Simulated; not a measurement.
**A rate constant, worked out**

An elementary step of Si$_{2}$H$_{6}$O, closed shell (Si₂H₄ ([SiH][SiH3]) + H₂O → Si₂H₆O ([OH][SiH2][SiH3]); H–O broken or loosened, Si–H, Si–O formed or tightened). The start structure is the complex of the reactants, bound by 0.73 eV, and the electronic barrier above it is 1.027 eV by CCSD(T) at an estimated basis limit (MP2 extrapolated from triple and quadruple zeta, plus CCSD(T) − MP2 in triple zeta). Program: an electronic-structure code. Basis: def2-TZVPP and def2-QZVPP. Cores are frozen in the correlated methods. Extrapolation: Hartree–Fock as exp(−7.88 √X), correlation as X^−2.97. Harmonic wavenumbers at PBE0-D4/def2-TZVP, in cm⁻¹:

Start: 108, 158, 229, 329, 378, 418, 461, 503, 674, 705, 769, 888, 922, 952, 1594, 1992, 2070, 2196, 2202, 3727, 3875.

Saddle: 1526i, 92, 128, 283, 396, 446, 488, 528, 630, 711, 829, 868, 926, 941, 1084, 1888, 2129, 2198, 2211, 2226, 3809.

Q: Work out the transition-state-theory rate constant at 600 K from these numbers alone (harmonic vibrations; rotation, path degeneracy and anharmonicity left out), and the Wigner tunnelling factor. Use 1 cm⁻¹ = 1.2398 × 10⁻⁴ eV and k_B = 8.617 × 10⁻⁵ eV/K.

A: Zero-point energies, half the sums: start 25150/2 cm⁻¹ = 1.5591 eV; saddle, real modes only, 22811/2 cm⁻¹ = 1.4141 eV.
Barrier with zero-point energy: 1.027 + 1.4141 − 1.5591 = 0.8820 eV.
k_BT = 0.05170 eV, so the barrier is 17.06 k_BT.
Vibrational partition functions from the zero-point level, ln q = −Σ ln(1 − exp(−hν/k_BT)): start 6.827, saddle 6.336.
k = (k_BT/h) exp(ln q‡ − ln q) exp(−E0/k_BT), with log₁₀(k_BT/h in s⁻¹) = 13.10: log₁₀ k = 13.10 + (-0.491 − 17.06)/2.3026 = 5.48, so k ≈ 3 × 10^(5) s⁻¹.
Wigner factor: 1 + (hν‡/k_BT)²/24 = 1 + (3.66)²/24 = 1.56. A change of 1 kcal/mol (0.043 eV) in the barrier would change k by a factor of 2.3 at this temperature.

The T1 diagnostic stays at or below 0.016. The restricted Hartree–Fock reference is unstable towards an unrestricted one at one or more of these structures.

Losses and insertions of silylenes and their heavier kin drive the gas-phase chemistry of silicon and germanium vapour deposition.

Labels in which every atom is bracketed show which atoms are joined, not bond orders.

For scale, one of the runs: CCSD(T)/def2-TZVPP, 199 basis functions, launched by `dft run in.yaml --threads 2 --pin off --events-out ev --progress --plain --max-ram 4352MiB`. Hardware: 2 CPU threads of an Arm Neoverse V1, shared host. Wall time 46 s; peak host memory 2.2 GiB.
